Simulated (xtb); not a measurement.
Species: C₄H₆, SMILES `C=CC=C` (charge 0, multiplicity 1).

### Question
Give a relaxed geometry from xtb with GFN2-xTB.

### Answer
Several could match; the one computed here: the end point of this relaxation (other conformers can exist; outside a Z-matrix the atoms follow the SMILES, hydrogens last).
Bonds (Å): C1–C2 1.328, C1–H5 1.076, C1–H6 1.078, C2–C3 1.447, C2–H7 1.083, C3–C4 1.328, C3–H8 1.083, C4–H9 1.076, C4–H10 1.078. Bond angles (°): C2–C1–H5 122.1, C2–C1–H6 121.5, H5–C1–H6 116.4, C1–C2–C3 123.7, C1–C2–H7 120.3, C3–C2–H7 116.1, C2–C3–C4 123.7, C2–C3–H8 116.1, C4–C3–H8 120.3, C3–C4–H9 122.1, C3–C4–H10 121.5, H9–C4–H10 116.4.
